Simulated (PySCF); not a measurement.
Compound: C3H3N3.
Structure used (GFN2-xTB), in Å, numbered top down from 1:
```xyz
9
C3H3N3 angstrom
C     -0.8226   -0.6955    0.0606
C     -0.9996    0.6801   -0.1059
N      0.0437    1.4859   -0.1798
N      1.2433    0.9863   -0.0935
C      1.3832   -0.3135    0.0668
N      0.3938   -1.1985    0.1489
H     -1.6502   -1.3898    0.1223
H     -1.9715    1.1441   -0.1816
H      2.3934   -0.6930    0.1370
```

Computed with TDDFT B3LYP/def2-SVPD, vertical, gas phase, core orbitals frozen in the response (PySCF 2.14.0, density-fitted response routines).

Ground-to-excited transition dipoles (e·a0, same axes as the geometry; the sign carries no meaning), for the states with f of 0.002 or more among the lowest 8:

```json
{"state": "S1", "E (eV)": "2.925", "μx": "-0.005", "μy": "0.030", "μz": "0.240"}
{"state": "S5", "E (eV)": "5.835", "μx": "-0.570", "μy": "-0.383", "μz": "0.034"}
{"state": "S6", "E (eV)": "5.946", "μx": "0.000", "μy": "0.022", "μz": "0.137"}
{"state": "S7", "E (eV)": "6.313", "μx": "0.108", "μy": "0.066", "μz": "-0.005"}
{"state": "S8", "E (eV)": "6.473", "μx": "-0.003", "μy": "0.015", "μz": "0.144"}
```

Q: Work out the oscillator strengths.

A: f = (2/3) ΔE |μ|² with ΔE in hartree (27.2114 eV).

| state | \|μ\|² (au) | \|μ\| (D) | f |
| --- | --- | --- | --- |
| S1 | 0.058 | 0.61 | 0.004 |
| S5 | 0.473 | 1.75 | 0.068 |
| S6 | 0.019 | 0.35 | 0.003 |
| S7 | 0.016 | 0.32 | 0.002 |
| S8 | 0.021 | 0.37 | 0.003 |

Q: What is the point group, and which symmetry does each of these states have?

A: Cs. From a totally symmetric ground state, an allowed state transforms like the component of the dipole operator along its μ. Polarised normal to the mirror plane, so A″: S1, S6 and S8. Polarised in the mirror plane, so A′: S5 and S7.

Q: What peak molar absorption coefficient would the strongest computed level give as a lone Gaussian band 0.3 eV wide at half height?

A: ε(max) = 2.175×10⁸ f / FWHM, with the width in cm⁻¹. S5: 2.175×10⁸ × 0.0676 / 2420 ≈ 6100 L mol⁻¹ cm⁻¹.

Cost: the TDDFT B3LYP/def2-SVPD run behind this (9 atoms in its input) took 10 s (wall time) on one thread (processor not recorded).
